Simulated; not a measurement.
Reaction (formal loss of a carbene): `F/C=C(\F)CF` → `FC=C(F)F` + `[CH2]` (triplet)

Isolated molecules relaxed with PBE0-D4/def2-TZVP; ΔE leaves out vibrations. CCSD(T)/CBS adds triple-zeta CCSD(T) − MP2 to the extrapolated MP2 energy (def2 sets, frozen cores). This one scheme is used for every species. DFT in def2-TZVPP. HSE06 is defined as in plane-wave codes. Triplets are unrestricted, without spin–orbit coupling. Each species was taken in one conformer, which may not be the lowest.

**Question.** Is it downhill or uphill in electronic energy at CCSD(T)/CBS, and by how much? (Best estimate.)

**Answer.** The program gave: Uphill: ΔE = +104.7 kcal/mol.

**Question.** What do these levels give: PBE-D4, HSE06-D4, BHLYP-D4, PBE-QIDH, r2SCAN, PBE0, r2SCANh, BHLYP, LC-ωPBE, RPA@PBE/def2-TZVPP, MP2/def2-QZVPP, CCSD/CBS(def2)? (Estimate.)

**Answer.** The calculation gave: PBE-D4 104.2, HSE06-D4 102.6, BHLYP-D4 100.5, PBE-QIDH 102.7, r2SCAN 97.4, PBE0 101.5, r2SCANh 97.1, BHLYP 99.1, LC-ωPBE 100.6, RPA@PBE/def2-TZVPP 100.8, MP2/def2-QZVPP 106.0, CCSD/CBS(def2) 102.4 kcal/mol.

Largest T1 diagnostic among the species: 0.013.

From PBE to PBE0 (25 % exact exchange), in def2-TZVPP and without D4, ΔE moves by −1.4 kcal/mol. The D4 term adds +2.0 kcal/mol with B3LYP and +1.1 kcal/mol with PBE0; it sums over pairs of atoms, weighted by their polarisabilities, and B3LYP, whose exchange is more repulsive, gets the larger term.

B3LYP here is the variant with VWN-RPA as its local correlation; programs differ in this.

Wall-clock times of runs on species here (3 to 9 atoms): PBE-D4/def2-TZVPP single point (3 runs), 0.5 to 1.9 s each; BHLYP-D4/def2-TZVPP single point (3 runs), 0.41 to 2.3 s each; PBE0-D4/def2-TZVP relaxation (3 runs), 2.4 to 21 s each; PBE0-D4/def2-TZVP vibrational analysis (3 runs), 1.9 s to 1.8 min each. They ran on 2 to 4 threads of AMD EPYC 7R13 or Arm Neoverse V1 (where recorded). Some hosts were shared with other jobs. The program was a development build.
